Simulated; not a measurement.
Input file:

```yaml
crystal:
  periodic: [false, false, false]
  atoms:
    - {symbol: C, position_ang: [0.000000, 0.000000, 1.794300]}
    - {symbol: Al, position_ang: [0.000000, 0.000000, -0.098300]}
    - {symbol: O, position_ang: [0.000000, 0.000000, -1.696000]}
basis:
  gaussian: {orbitals: cc-pVDZ}
magnetization: {spin_polarized: true, initial_magnetization: 5}
correlation: {method: bccd, electrons: outside_noble_gas}
```

```sh
$ dft run in.yaml --threads 1 --pin off --events-out ev --progress --plain --max-ram 2393MiB
```

Output:

```
442 factors; integrals over basis functions are off by at most 5.8e-4 eV
mean field evaluation 1: about -9642.4158 eV, gradient 1.1e1 eV
mean field evaluation 2: about -9642.4214 eV, gradient 1.1e1 eV
mean field evaluation 4: about -9643.7943 eV, gradient 2.7e0 eV
mean field evaluation 8: about -9643.9678 eV, gradient 2.1e-1 eV
mean field evaluation 16: about -9643.9057 eV, gradient 1.4e0 eV
mean field evaluation 32: about -9640.9855 eV, gradient 1.2e1 eV
mean field evaluation 64: about -9642.4463 eV, gradient 1.2e0 eV
mean field evaluation 96: about -9640.3108 eV, gradient 8.9e0 eV
mean field evaluation 128: about -9642.8850 eV, gradient 1.1e0 eV
mean field evaluation 160: about -9643.9692 eV, gradient 1.2e-2 eV
...
cycle   1  -7.32632024 eV  change    1.7e-2 eV  update   1.1e-2
cycle   2  -7.32550119 eV  change    8.2e-4 eV  update   3.3e-3
cycle   3  -7.32568263 eV  change   -1.8e-4 eV  update   2.0e-3
cycle   4  -7.32495838 eV  change    7.2e-4 eV  update   9.2e-4
cycle   5  -7.32561508 eV  change   -6.6e-4 eV  update   4.3e-4
cycle   6  -7.32574588 eV  change   -1.3e-4 eV  update   1.8e-4
cycle   7  -7.32577072 eV  change   -2.5e-5 eV  update   6.4e-5
cycle   8  -7.32578274 eV  change   -1.2e-5 eV  update   2.9e-5
cycle   9  -7.32578530 eV  change   -2.6e-6 eV  update   1.6e-5
cycle  10  -7.32578394 eV  change    1.4e-6 eV  update   8.3e-6
Total energy: -9651.29500705 eV, -354.6785496265 hartree
```

Ran on 1 thread of Intel Xeon, shared host: 16 s wall, 0.14 GiB peak host memory.
